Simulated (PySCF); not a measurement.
# H5P5 (cyclo-(PH)5): levels of theory compared

Wanted: a comparison of 4 runs (HF/3-21G, HF/def2-SVP, wB97X/STO-3G, PBE0/def2-SVP) of H5P5 (cyclo-(PH)5). Input form: a Python script.

Program for the calculation: PySCF 2.14.0.

### 1 Starting point

H5P5 has 10 atoms, charge 0, and is taken as a singlet. Geometry: a GFN2-xTB relaxation, a rough one for these elements and not checked as a minimum.

Bond lengths: P1–P2 2.191 Å, P2–P3 2.186 Å, P3–P4 2.206 Å, P1–P5 2.198 Å, P4–P5 2.186 Å, P1–H6 1.395 Å, P2–H7 1.395 Å, P3–H8 1.395 Å, P4–H9 1.403 Å, P5–H10 1.397 Å. Some angles: P1–P2–P3 94.7°, P2–P1–P5 100.8°, P2–P3–P4 96.9°, P3–P4–P5 100.3°, P1–P5–P4 105.3°, P1–P2–H7 93.5°, P3–P2–H7 93.7°, P2–P1–H6 93.3°, P5–P1–H6 93.3°, P2–P3–H8 94.6°.

### 2 Energy and forces at HF/3-21G (run 1)

run.py

```python
# cyclo-(PH)5
from pyscf import gto, scf

mol = gto.M(
    atom='''
P     -0.873440    -1.535420     0.290940
P     -0.887370     0.426580     1.265990
P     -0.531920     1.546480    -0.577440
P      1.454620     0.697870    -1.024640
P      1.024820    -1.435010    -0.812320
H     -0.293870    -2.167060     1.391660
H     -2.273550     0.553630     1.181670
H     -0.001590     2.662770     0.069550
H      1.981260     0.771810     0.273610
H      0.401020    -1.521660    -2.059020
''',
    basis='3-21g',
    verbose=3,
    max_memory=1860,
    spin=0,
)

hf = scf.RHF(mol)
hf.conv_tol = 1e-10
hf.kernel()
if not hf.converged:
    hf = hf.newton().run(hf.mo_coeff, hf.mo_occ)

e_tot = hf.e_tot
print(f'total energy: {e_tot:.8f} hartree')
grad = hf.nuc_grad_method().kernel()
hf.analyze()
```

On the command line:

```bash
$ OMP_NUM_THREADS=1 python run.py
```

Log:

```text
converged SCF energy = -1697.83142434049
[... 12 lines left out ...]
MO #3   energy= -79.4207576693262  occ= 2
[... 8 lines left out ...]
MO #12  energy= -5.38339689341672  occ= 2
[... 8 lines left out ...]
MO #21  energy= -5.37705824965328  occ= 2
[... 8 lines left out ...]
MO #30  energy= -0.758394099690585 occ= 2
[... 8 lines left out ...]
MO #39  energy= -0.362698678776391 occ= 2
[... 8 lines left out ...]
MO #48  energy= 0.204233043384172  occ= 0
[... 8 lines left out ...]
MO #57  energy= 0.61557019255195   occ= 0
[... 8 lines left out ...]
MO #66  energy= 0.76552003111614   occ= 0
[... 8 lines left out ...]
MO #75  energy= 1.34354108521558   occ= 0
[... 11 lines left out ...]
Dipole moment(X, Y, Z, Debye): -0.35062,  0.76610,  1.13223
```

Run time: 12 s. Hardware: 1 thread of Intel Xeon at 2.50GHz (Skylake/Cascade Lake), shared host; peak memory 0.15 GiB.

### 3 Energy and forces at HF/def2-SVP (run 2)

job.py

```python
import pyscf.grad
from pyscf import gto

system = gto.M(
    atom=[
    ('P', (-0.873440, -1.535420, 0.290940)),
    ('P', (-0.887370, 0.426580, 1.265990)),
    ('P', (-0.531920, 1.546480, -0.577440)),
    ('P', (1.454620, 0.697870, -1.024640)),
    ('P', (1.024820, -1.435010, -0.812320)),
    ('H', (-0.293870, -2.167060, 1.391660)),
    ('H', (-2.273550, 0.553630, 1.181670)),
    ('H', (-0.001590, 2.662770, 0.069550)),
    ('H', (1.981260, 0.771810, 0.273610)),
    ('H', (0.401020, -1.521660, -2.059020)),
],
    max_memory=1860,
    basis='def2-svp',
    verbose=4,
)

myscf = system.RHF()
myscf.conv_tol = 1e-10
myscf.kernel()
if not myscf.converged:
    myscf = myscf.newton().run(myscf.mo_coeff, myscf.mo_occ)

energy = myscf.e_tot
print('E(%s) = %.9f' % ('HF', energy))
grad = myscf.Gradients().kernel()
dip = myscf.dip_moment()
pop, q = myscf.mulliken_pop()
```

On the command line:

```bash
$ OMP_NUM_THREADS=1 python job.py
```

Log:

```text
PySCF version 2.14.0

[... 66 lines left out ...]
converged SCF energy = -1706.06925095169
[... 12 lines left out ...]
Dipole moment(X, Y, Z, Debye): -0.22075,  0.55468,  0.81851
[... 126 lines left out ...]
charge of    9H =      0.01590
```

Wall time 42 s (1 thread of Intel Xeon at 2.50GHz (Skylake/Cascade Lake), shared host); peak memory 0.29 GiB.

Run 3 isn't shown in full; the table further down has it.

### 4 Energy and gradient at PBE0/def2-SVP (run 4)

run.py

```python
# cyclo-(PH)5
import pyscf.grad
from pyscf import gto, dft

system = gto.M(
    atom='''
P   -0.873440  -1.535420   0.290940
P   -0.887370   0.426580   1.265990
P   -0.531920   1.546480  -0.577440
P    1.454620   0.697870  -1.024640
P    1.024820  -1.435010  -0.812320
H   -0.293870  -2.167060   1.391660
H   -2.273550   0.553630   1.181670
H   -0.001590   2.662770   0.069550
H    1.981260   0.771810   0.273610
H    0.401020  -1.521660  -2.059020
''',
    verbose=3,
    max_memory=1860,
    basis='def2-svp',
    charge=0,
)

ks = dft.RKS(system, xc='pbe0')
ks.grids.level = 5
ks.conv_tol = 1e-10
ks.kernel()
if not ks.converged:
    ks = ks.newton().run(ks.mo_coeff, ks.mo_occ)

e_final = ks.e_tot
print('E = %.10f Eh' % e_final)
grad = ks.Gradients().kernel()
dip = ks.dip_moment()
pop, q = ks.mulliken_pop()
```

On the command line:

```bash
$ OMP_NUM_THREADS=1 python run.py
```

Log:

```text
converged SCF energy = -1708.6111982899
[... 9 lines left out ...]
Dipole moment(X, Y, Z, Debye): -0.17664,  0.54029,  0.81228
[... 126 lines left out ...]
charge of    9H =      0.05541
```

Run time: 2.2 min. Hardware: 1 thread of Intel Xeon at 2.50GHz (Skylake/Cascade Lake), shared host; peak memory 1.2 GiB.

### 5 Overview of the runs

```csv
run,level,integration grid,energy (Eh),dipole moment (D),HOMO energy (eV),LUMO energy (eV),wall time
1,HF/3-21G,–,-1697.831424,1.41,-9.33,1.95,12 s
2,HF/def2-SVP,–,-1706.069251,1.01,-9.03,2.70,42 s
3,wB97X/STO-3G,5,-1690.455149,0.91,-5.69,6.44,61 s
4,PBE0/def2-SVP,5,-1708.611198,0.99,-6.72,-0.90,2.2 min
```

### 6 Results

| quantity | value |
| --- | --- |
| run 4: total energy | -1708.61120 Eh |
| run 4: dipole moment | 0.99 D |
| run 4: HOMO energy | -6.72 eV |
| run 4: LUMO energy | -0.90 eV |
| run 4: HOMO–LUMO gap | 5.82 eV |
| run 4: largest force on an atom | 1.098 eV/Å |

In words: The dipole moment runs from 0.91 D (wB97X/STO-3G) to 1.41 D (HF/3-21G). The HOMO–LUMO gap runs from 5.82 eV (PBE0/def2-SVP) to 12.14 eV (wB97X/STO-3G). Totals of different functionals can't be ranked against each other. All runs together took 4.1 min, the longest 2.2 min.
